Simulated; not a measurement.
Stretching the C3–H7 bond in C3H6 (SMILES C=CC) (multiplicity 1 held, fragments rigid). Energies count from the point at 1.094 Å.
Geometry at that point (charge 0, multiplicity 1):
```xyz
9

C      1.246     0.071    -0.349
C      0.180    -0.146     0.412
C     -1.239     0.052    -0.016
H      1.150     0.419    -1.372
H      2.250    -0.092     0.020
H      0.327    -0.495     1.431
H     -1.743     0.782     0.624
H     -1.300     0.403    -1.047
H     -1.806    -0.880     0.064
```

Restricted levels (R-, RO-) in cc, def2 and unpolarised 6-31G sets keep to the state of the molecule at rest. Unrestricted levels (U-) break spin symmetry where that is lower. Curves can end on different states.

Frozen-core correlation.

The values were computed with an electronic-structure code (Gaussian orbitals).

Energies in eV.

```csv
R (Å),R-HF/cc-pVTZ,R-B3LYP/cc-pVTZ,U-MP2/cc-pVTZ,R-SCS-MP2/cc-pVTZ
0.875,1.18,…,1.21,1.22
0.985,0.21,0.23,0.23,0.23
1.094,0.00,0.00,0.00,0.00
1.203,0.20,0.16,0.17,0.17
1.313,0.61,…,0.56,0.55
1.477,1.40,1.21,1.31,1.28
1.641,2.23,1.94,2.33,2.06
1.914,3.54,3.04,3.93,3.24
2.188,4.63,3.94,4.54,4.20
2.516,5.69,4.74,4.81,5.06
2.954,6.75,…,4.92,5.77
3.501,7.66,6.03,4.96,6.12
```

### Question
Complete the blanks.

### Answer

- 1.313, R-B3LYP/cc-pVTZ: 0.52
- 2.954, R-B3LYP/cc-pVTZ: 5.48
- 0.875, R-B3LYP/cc-pVTZ: 1.20

Doubts at one or more of the structures used: a restricted determinant that unrestricted orbitals would lower (R-HF/cc-pVTZ, R-B3LYP/cc-pVTZ, R-SCS-MP2/cc-pVTZ); a spin-contaminated determinant (U-MP2/cc-pVTZ).

The program is an electronic-structure code.
